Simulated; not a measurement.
**A rate constant, worked out**

An elementary step of C2H4ClF, closed shell (C₂H₄ClF (FCCCl) → C₂H₃Cl (C=CCl) + HF; F–C, C–H broken or loosened, F–H formed or tightened). The start structure is the reactant molecule, and the electronic barrier above it is 2.858 eV by CCSD(T) at an estimated basis limit (MP2 extrapolated from triple and quadruple zeta, plus CCSD(T) − MP2 in triple zeta). Basis: def2-TZVPP and def2-QZVPP; cores frozen in the correlated methods. Extrapolation: Hartree–Fock as exp(−7.88 √X), correlation as X^−2.97. Harmonic wavenumbers at PBE0-D4/def2-TZVP, in cm⁻¹:

Start: 132, 287, 469, 701, 859, 982, 1065, 1127, 1222, 1276, 1330, 1421, 1458, 1490, 3045, 3093, 3109, 3158.

Saddle: 1834i, 160, 360, 493, 583, 713, 737, 908, 1051, 1115, 1184, 1267, 1362, 1507, 1652, 3178, 3211, 3284.

Work out the transition-state-theory rate constant at 900 K from these numbers alone (harmonic vibrations; rotation, path degeneracy and anharmonicity left out), and the Wigner tunnelling factor. Use 1 cm⁻¹ = 1.2398 × 10⁻⁴ eV and k_B = 8.617 × 10⁻⁵ eV/K.

Zero-point energies, half the sums: start 26224/2 cm⁻¹ = 1.6257 eV; saddle, real modes only, 22765/2 cm⁻¹ = 1.4113 eV.
Barrier with zero-point energy: 2.858 + 1.4113 − 1.6257 = 2.6436 eV.
k_BT = 0.07756 eV, so the barrier is 34.09 k_BT.
Vibrational partition functions from the zero-point level, ln q = −Σ ln(1 − exp(−hν/k_BT)): start 5.356, saddle 5.443.
k = (k_BT/h) exp(ln q‡ − ln q) exp(−E0/k_BT), with log₁₀(k_BT/h in s⁻¹) = 13.27: log₁₀ k = 13.27 + (0.087 − 34.09)/2.3026 = -1.50, so k ≈ 3 × 10^(-2) s⁻¹.
Wigner factor: 1 + (hν‡/k_BT)²/24 = 1 + (2.93)²/24 = 1.36. A change of 1 kcal/mol (0.043 eV) in the barrier would change k by a factor of 1.7 at this temperature.

No T1 diagnostic of these runs exceeds 0.019.

For scale, one of the runs: CCSD(T)/def2-TZVPP, 191 basis functions, launched by `dft run in.yaml --threads 2 --pin off --events-out ev --progress --plain --max-ram 4352MiB`. Time: 58 s of wall clock on 2 CPU threads of an Arm Neoverse V2; the host was shared. Peak host memory: 2.2 GiB.
